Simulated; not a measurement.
Relaxation of C4H6O (11 atoms, charge 0, multiplicity 1), to a largest force component of 0.02 eV/Å in at most 50 steps.

Theory: RKS PBE0-D4/def2-SVP.

```xyz
11
Properties=species:S:1:pos:R:3
C -1.633 -0.216 -0.750
O -0.331 0.035 -1.147
C 0.451 0.069 -0.131
C 0.756 0.008 1.162
C 1.833 0.209 0.275
H -2.293 -0.168 -1.671
H -2.012 0.645 -0.118
H -0.411 -0.160 -2.115
H 0.328 -0.109 2.198
H 2.493 -0.622 0.165
H 2.237 1.211 0.301
```

Question: Where does it end, and by what steps?

Answer: The forces met the threshold. After 19 steps the energy has fallen by 2.223 eV; H7 moved furthest, 1.55 Å.

```json
{"step": "0", "energy less start (eV)": "0.0000", "largest force component (eV/Å)": "6.755", "accepted": "yes"}
{"step": "1", "energy less start (eV)": "-1.1369", "largest force component (eV/Å)": "3.675", "accepted": "yes"}
{"step": "2", "energy less start (eV)": "-1.8622", "largest force component (eV/Å)": "1.077", "accepted": "yes"}
{"step": "3", "energy less start (eV)": "-2.0422", "largest force component (eV/Å)": "0.700", "accepted": "yes"}
{"step": "4", "energy less start (eV)": "-2.0748", "largest force component (eV/Å)": "0.817", "accepted": "yes"}
{"step": "5", "energy less start (eV)": "-2.0940", "largest force component (eV/Å)": "0.516", "accepted": "yes"}
{"step": "6", "energy less start (eV)": "-2.1392", "largest force component (eV/Å)": "0.387", "accepted": "yes"}
{"step": "7", "energy less start (eV)": "-2.1614", "largest force component (eV/Å)": "0.187", "accepted": "yes"}
{"step": "8", "energy less start (eV)": "-2.1781", "largest force component (eV/Å)": "0.280", "accepted": "yes"}
{"step": "9", "energy less start (eV)": "-2.1710", "largest force component (eV/Å)": "0.808", "accepted": "no"}
{"step": "10", "energy less start (eV)": "-2.1901", "largest force component (eV/Å)": "0.118", "accepted": "yes"}
{"step": "11", "energy less start (eV)": "-2.1964", "largest force component (eV/Å)": "0.217", "accepted": "yes"}
{"step": "12", "energy less start (eV)": "-2.2000", "largest force component (eV/Å)": "0.472", "accepted": "yes"}
{"step": "13", "energy less start (eV)": "-2.2152", "largest force component (eV/Å)": "0.197", "accepted": "yes"}
{"step": "14", "energy less start (eV)": "-2.2169", "largest force component (eV/Å)": "0.139", "accepted": "yes"}
{"step": "15", "energy less start (eV)": "-2.2203", "largest force component (eV/Å)": "0.090", "accepted": "yes"}
{"step": "16", "energy less start (eV)": "-2.2220", "largest force component (eV/Å)": "0.137", "accepted": "yes"}
{"step": "17", "energy less start (eV)": "-2.2224", "largest force component (eV/Å)": "0.048", "accepted": "yes"}
{"step": "18", "energy less start (eV)": "-2.2226", "largest force component (eV/Å)": "0.031", "accepted": "yes"}
{"step": "19", "energy less start (eV)": "-2.2226", "largest force component (eV/Å)": "0.014", "accepted": "yes"}
```

```xyz
11
Properties=species:S:1:pos:R:3
C -1.975 -0.346 -1.248
O -0.354 0.305 -1.212
C 0.470 0.280 -0.149
C 0.610 0.412 1.127
C 1.861 0.092 0.300
H -2.471 0.608 -0.961
H -1.895 -0.890 -0.279
H 0.032 -0.110 -1.996
H 0.234 0.591 2.127
H 2.296 -0.920 0.343
H 2.610 0.881 0.119
```

Whether the end is a true minimum wasn't checked by a vibrational analysis.

Run time: 36 s on 2 threads of Arm Neoverse V2, with other jobs on the host, peak memory 0.2 GiB.
